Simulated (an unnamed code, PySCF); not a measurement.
Species: C₄H₈O, net charge 0, singlet state. SMILES: CC(C)C=O
Structure (B3LYP-D3(BJ)/def2-TZVP (unnamed code) minimum search):
```xyz
13

C     -0.9868    -1.0345    -0.5714
C      0.2349    -0.1271    -0.5322
C      1.5114    -0.8618    -0.0973
C      0.0326     1.0792     0.3547
O     -0.9610     1.3209     0.9886
H     -1.1896    -1.4491     0.4171
H     -1.8755    -0.4871    -0.8844
H     -0.8250    -1.8619    -1.2638
H      0.4211     0.2867    -1.5337
H      1.7453    -1.6630    -0.7989
H      2.3703    -0.1888    -0.0571
H      1.3812    -1.3061     0.8917
H      0.9065     1.7668     0.3973
```
Charge 0, spin multiplicity 1.


Wanted: enthalpy of formation at 298 K (from the atomisation energy, B3LYP-D3(BJ)/def2-TZVP harmonic zero-point and thermal terms from PySCF, and the atoms' enthalpies of formation in the G2/97 table; no spin-orbit terms, and no core term in the frozen-core levels), in kcal/mol. Valence correlation only, unless marked. Open shells are spin-unrestricted. No spin-orbit coupling. Non-relativistic. The coupled-cluster limit lacks core correlation, which all-electron functionals hold. Basis-set limits of correlation are two-point, X^-3; Hartree-Fock from the larger set. [CCSD(T)-MP2]/basis is that difference in the basis named.

Measured: -51.6 kcal/mol (CRC Handbook, as tabulated in the package chemicals); it holds spin-orbit and relativistic effects, and any other conformers, which these rows lack, and core correlation, which the frozen-core levels lack. This is an older compilation, not checked against later work.

```tsv
level	program	enthalpy of formation at 298 K (kcal/mol)	error against measurement
HF/cc-pVDZ	unnamed code	292.8	344.4
HF/def2-TZVPD	PySCF	280.2	331.8
HF-D3(BJ)/def2-TZVPD	PySCF + dftd3	235.9	287.5
HF-D4/def2-TZVPD	PySCF + dftd4	260.0	311.6
r2SCAN/def2-TZVPD	unnamed code	-50.4	1.2
r2SCAN-D4/def2-TZVPD	unnamed code + dftd4	-51.7	-0.1
B3LYP-D3(BJ)/def2-TZVPD	unnamed code + dftd3	-50.7	0.9
B3LYP-D4/def2-TZVPD	unnamed code + dftd4	-49.3	2.3
PBE0/def2-SVP	unnamed code	-65.7	-14.1
PBE0-D3(BJ)/def2-TZVPD	unnamed code + dftd3	-57.0	-5.4
PBE0-D4/def2-TZVPD	unnamed code + dftd4	-56.5	-4.9
PBE0/def2-QZVPP	unnamed code	-53.6	-2.0
TPSSh/def2-TZVPD	PySCF	-46.9	4.7
r2SCANh-D4/def2-TZVPD	unnamed code + dftd4	-44.6	7.0
r2SCANh/def2-TZVPD	unnamed code	-43.2	8.4
r2SCAN0/def2-TZVPD	unnamed code	-32.9	18.7
CAM-B3LYP/def2-TZVPD	unnamed code	-50.0	1.6
wB97X-V/def2-TZVPD	unnamed code	-50.0	1.6
PBE-QIDH/def2-TZVPD	unnamed code	-41.5	10.1
CCSD/6-31G	unnamed code	131.1	182.7
RI-MP2/CBS(cc-pVTZ,cc-pVQZ)+[CCSD(T)-MP2]/cc-pVTZ	unnamed code	-49.9	1.7
```
